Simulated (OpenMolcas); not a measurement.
## How the cost of MP2 grows with the basis: C4H5N (cyclopropanecarbonitrile)

The species is C4H5N (10 atoms), meant as a singlet with charge 0. SMILES: `N#CC1CC1`. Geometry: relaxed at GFN2-xTB.

MP2, 5 core orbitals frozen, gradient, OpenMolcas 26.06, on 1 thread of Arm Neoverse V2, shared host. N is the number of basis functions, t the processor time.

| basis | N | t (s) | ln N | ln t |
| --- | --- | --- | --- | --- |
| 3-21G | 55 | 3.6 | 4.007 | 1.281 |
| 6-31G(d) | 80 | 10 | 4.382 | 2.303 |
| 6-31G(d,p) | 95 | 18 | 4.554 | 2.890 |
| 6-311G(d,p) | 120 | 43 | 4.787 | 3.761 |
| 6-311++G(d,p) | 145 | ? | 4.977 | ? |

Task: Fit t = C·Nᵖ to the known rows and estimate the time in 6-311++G(d,p).

Result: 
1. Means of the 4 rows: ln N = 4.43250, ln t = 2.5587.
2. Σ(Δln N)² = 0.32403, Σ(Δln N·Δln t) = 1.023, so the slope is 1.023/0.32403 = 3.1571.
3. Intercept: 2.5587 − (3.1571) × 4.43250 = -11.4351. The largest residual of the fit is 0.096.
4. ln t = -11.4351 + 3.1571 × 4.977, so t ≈ 72 s.

The run took 99 s, so the estimate is too short by a factor of about 1.4. The fitted power is 3.2, with the electron count fixed. Fixed start-up costs flatten the line at the short runs, so it runs low for the long one.
